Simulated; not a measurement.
# CH3AlSi: geometry optimisation

Aim: relax CH3AlSi at this level.

The runs use an electronic-structure code; RKS PBE-D4/def2-SVP.

## (1) The system as given

SMILES `[CH]1=[SiH][AlH]1`, 6 atoms, charge 0, spin multiplicity 1.

Atoms are counted from 1 here; the program's logs count them from 0.

Bond lengths: C1–Si2 1.783 Å, C1–Al3 1.903 Å, C1–H4 1.104 Å, Si2–Al3 2.295 Å, Si2–H5 1.523 Å, Al3–H6 1.593 Å. Angles: Si2–C1–Al3 76.9°, Si2–C1–H4 138.2°, Al3–C1–H4 144.9°, C1–Si2–Al3 53.9°, C1–Si2–H5 125.8°, Al3–Si2–H5 179.7°, C1–Al3–Si2 49.2°, C1–Al3–H6 153.6°, Si2–Al3–H6 157.2°.

Geometry (Å):

```
atom     x (Å)     y (Å)     z (Å)
  C1  -0.63399  -0.55574  -0.24957
 Si2   0.43155   0.72215  -0.88909
 Al3   0.37773  -0.03513   1.27639
  H4  -1.42583  -1.22910  -0.62177
  H5   0.46206   1.21914  -2.32860
  H6   0.78848  -0.12132   2.81263
```

## (2) Relaxation

Input file input.yaml:

```yaml
crystal:
  periodic: [false, false, false]
  atoms:
    - { symbol: C, position_ang: [-0.633995, -0.555743, -0.249567] }
    - { symbol: Si, position_ang: [0.431552, 0.722153, -0.889085] }
    - { symbol: Al, position_ang: [0.377726, -0.035128, 1.276388] }
    - { symbol: H, position_ang: [-1.425829, -1.229105, -0.621768] }
    - { symbol: H, position_ang: [0.46206, 1.219139, -2.328596] }
    - { symbol: H, position_ang: [0.788476, -0.121315, 2.812629] }
basis:
  gaussian: { orbitals: def2-SVP }
hamiltonian:
  xc: pbe
  dispersion: d4
output:
  forces: true
relax:
  f_tol: 0.003
  max_steps: 120
```

On the command line:

```sh
> dft run input.yaml --threads 1 --pin off --max-ram 2560MiB --backend cpu --events-out ev --progress --plain --runs-dir out
```

Standard output:

```text
Warning: RAYON_NUM_THREADS=1 ignored (pool sized by the plan → 1); use --threads N
The last accepted step is kept in <dir> (removed where the run ends without a failure and the disk answers)
Engine: dft, aarch64-unknown-linux-gnu
Functional definition: PBE
  parameter kappa = 0.804
  parameter beta = 0.06672455060314922
  exchange = pbe_x(kappa = kappa, mu = beta*pi^2/3)
  correlation = pbe_c(beta = beta)
721 factors; their error is unknown
mean field evaluation 1: about -15528.9588 eV, gradient 7.1e1 eV
mean field evaluation 2: about -15454.8217 eV, gradient 1.2e2 eV
mean field evaluation 4: about -15541.2349 eV, gradient 2.1e1 eV
mean field evaluation 8: about -15543.3125 eV, gradient 5.7e-2 eV
mean field evaluation 16: about -15543.2600 eV, gradient 2.1e-5 eV
mean field -15543.26003564 eV, -571.2042707098 hartree, gradient 2.1e-5 eV, S^2 0.000000; 0 other end points of the search recorded, 0 dependent functions left out
the calculation of the forces begins
reference -15543.26006954 eV, -571.2042719557 hartree; 18, 18 occupied and 47, 47 virtual orbitals, 721 factors
relax step   1: F+E_penalty+E_count = -15543.38574994 eV  Δ(F+E_penalty+E_count) = +0.000e0 eV  max|allowed force component| = 9.878e-3 eV/Å  Δτ_max = 0.0000 Å  (27 SCF iters, accepted)
these checks for a lower state are left out or cut short: starts, cluster_reference, orbital_swaps, neighbouring_geometries, increment
721 factors; their error is unknown
mean field -15543.26003842 eV, -571.2042708118 hartree, gradient 9.7e-6 eV, S^2 0.000000; 0 other end points of the search recorded, 0 dependent functions left out
the calculation of the forces begins
reference -15543.26007232 eV, -571.2042720576 hartree; 18, 18 occupied and 47, 47 virtual orbitals, 721 factors
relax step   2: F+E_penalty+E_count = -15543.38575616 eV  Δ(F+E_penalty+E_count) = -6.217e-6 eV  max|allowed force component| = 7.243e-3 eV/Å  Δτ_max = 0.0014 Å  (20 SCF iters, accepted)
these checks for a lower state are left out or cut short: starts, cluster_reference, orbital_swaps, neighbouring_geometries, increment
721 factors; their error is unknown
mean field -15543.26004318 eV, -571.2042709869 hartree, gradient 5.9e-5 eV, S^2 0.000000; 0 other end points of the search recorded, 0 dependent functions left out
the calculation of the forces begins
reference -15543.26007709 eV, -571.2042722328 hartree; 18, 18 occupied and 47, 47 virtual orbitals, 721 factors
relax step   3: F+E_penalty+E_count = -15543.38576095 eV  Δ(F+E_penalty+E_count) = -4.799e-6 eV  max|allowed force component| = 4.512e-3 eV/Å  Δτ_max = 0.0006 Å  (18 SCF iters, accepted)
these checks for a lower state are left out or cut short: starts, cluster_reference, orbital_swaps, neighbouring_geometries, increment
721 factors; their error is unknown
mean field -15543.26004546 eV, -571.2042710707 hartree, gradient 5.9e-5 eV, S^2 0.000000; 0 other end points of the search recorded, 0 dependent functions left out
the calculation of the forces begins
reference -15543.26007937 eV, -571.2042723166 hartree; 18, 18 occupied and 47, 47 virtual orbitals, 721 factors
relax step   4: F+E_penalty+E_count = -15543.38576378 eV  Δ(F+E_penalty+E_count) = -2.822e-6 eV  max|allowed force component| = 1.253e-3 eV/Å  Δτ_max = 0.0008 Å  (18 SCF iters, accepted)
721 factors; their error is unknown
mean field evaluation 32: about -15543.3125 eV, gradient 9.5e-2 eV
mean field -15543.26004546 eV, -571.2042710707 hartree, gradient 5.9e-5 eV, S^2 0.000000; 1 other end points of the search recorded, 0 dependent functions left out
the calculation of the forces begins
reference -15543.26007937 eV, -571.2042723166 hartree; 18, 18 occupied and 47, 47 virtual orbitals, 721 factors
Total energy: -15543.38579768 eV, -571.2088923794 hartree
Atom 0 at    -0.634677    -0.555798    -0.250163 Å, force    -0.000116    -0.000577     0.001253 eV/Å
Atom 1 at     0.432240     0.722182    -0.888553 Å, force     0.000606     0.000768    -0.000490 eV/Å
Atom 2 at     0.376594    -0.036168     1.276314 Å, force     0.000206     0.000163     0.000051 eV/Å
Atom 3 at    -1.426349    -1.229802    -0.621817 Å, force    -0.000570    -0.000156    -0.001161 eV/Å
Atom 4 at     0.462535     1.219521    -2.327623 Å, force    -0.000227    -0.000239     0.000076 eV/Å
Atom 5 at     0.789648    -0.119934     2.811844 Å, force     0.000101     0.000040     0.000271 eV/Å
Dipole moment:     0.016534    -0.008395     0.077012 e Å
```

Wall time 6.9 s (1 thread of Arm Neoverse V2, shared host); peak memory 0.12 GiB.

Step by step:

```
step  energy from step 1 (eV)  largest force component (eV/Å)
   1                   0.0000                          0.0099
   2                   0.0000                          0.0072
   3                   0.0000                          0.0045
   4                   0.0000                          0.0013
```

Bonds that changed most:

```
   bond  before (Å)  after (Å)  change (Å)
 C1–Si2       1.783      1.783      +0.000
 Si2–H5       1.523      1.523      -0.000
 Al3–H6       1.593      1.592      -0.000
Si2–Al3       2.295      2.295      -0.000
  C1–H4       1.104      1.104      +0.000
 C1–Al3       1.903      1.903      -0.000
```

## (3) Outcome

| quantity | value |
| --- | --- |
| energy gained | 0.0000 eV |
| root mean square move | 0.001 Å |
| dipole moment | 0.38 D |

In words: Bond lengths: C1–Si2 1.783 Å, C1–Al3 1.903 Å, C1–H4 1.104 Å, Si2–Al3 2.295 Å, Si2–H5 1.523 Å, Al3–H6 1.592 Å. Angles: Si2–C1–Al3 76.9°, Si2–C1–H4 138.2°, Al3–C1–H4 144.8°, C1–Si2–Al3 53.9°, C1–Si2–H5 125.8°, Al3–Si2–H5 179.7°, C1–Al3–Si2 49.2°, C1–Al3–H6 153.7°, Si2–Al3–H6 157.1°. No frequencies were computed here.
